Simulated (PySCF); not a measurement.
Isomers of C4H10S, one conformer each; single-point electronic energies without zero-point terms and without any empirical dispersion term.

Computed with PySCF at wB97X-D/pcSseg-2, non-relativistic, each on one gas-phase PBE0-D3(BJ)/def2-TZVP geometry that isn't relaxed in the solvent. The solvent is an IEF-PCM continuum (van der Waals radii × 1.2). Only the electrostatic response of the medium enters.

```tsv
isomer	relative energy, gas (kJ/mol)	dipole (D)
`CC(C)(C)S`	0.0	1.76
`CCCCS`	6.2	1.86
```

Problem. How do the relative energies look in chloroform (ε = 4.711)?

Solution. 
```
     isomer  relative energy, solvent (kJ/mol)  E(solvent) − E(gas) (kJ/mol)  dipole in solvent (D)
`CC(C)(C)S`                                0.0                          -9.8                   2.27
    `CCCCS`                                6.1                          -9.9                   2.26
```

The order is unchanged. Conformers: `[CH3:1][CH2:2][CH2:3][CH2:4][SH:5]` with C1–C2–C3–C4 180°, C2–C3–C4–S5 -178°, C3–C4–S5–H -63°. The gains span 0.1 kJ/mol, the gas-phase energies 6.2 kJ/mol.

Cost: 4 timed runs behind this (wB97X-D/pcSseg-2 NMR shielding; inputs of 15 atoms) took 49 to 59 s of wall time each, on one thread of Arm Neoverse V1 or Arm Neoverse V2. The hosts were shared with other jobs, which can slow a run.
